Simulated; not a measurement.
Results of HSE06 (PAW) for bcc Rb.

A relaxed, unreconstructed slab of the (111) face has 12 atoms, two equal faces of 57.104 Å² each and an energy of -39237.0356 eV. A bulk cell of 3 atoms with the same orientation and in-plane k mesh has -9809.4455 eV. Energies are extrapolated to zero smearing.

Settings: plane-wave cutoff 500 eV, 4×4×1 k mesh (along the axes of the cell as run), Fermi–Dirac smearing 0.1 eV, scalar-relativistic PAW data made under PBE.

Worked out: γ = (E_slab − N E_bulk per atom)/2A = [-39237.0356 − 12 × (-9809.4455/3)]/(2 × 57.104) = 0.0065 eV/Å². With 16.022 J/m² per eV/Å² this is 0.10 J/m², or 0.37 eV per surface cell and face.

Note: exact exchange on metals is sensitive to the k mesh and can open a false gap; the run warned that its exchange threshold was loose for the stress.
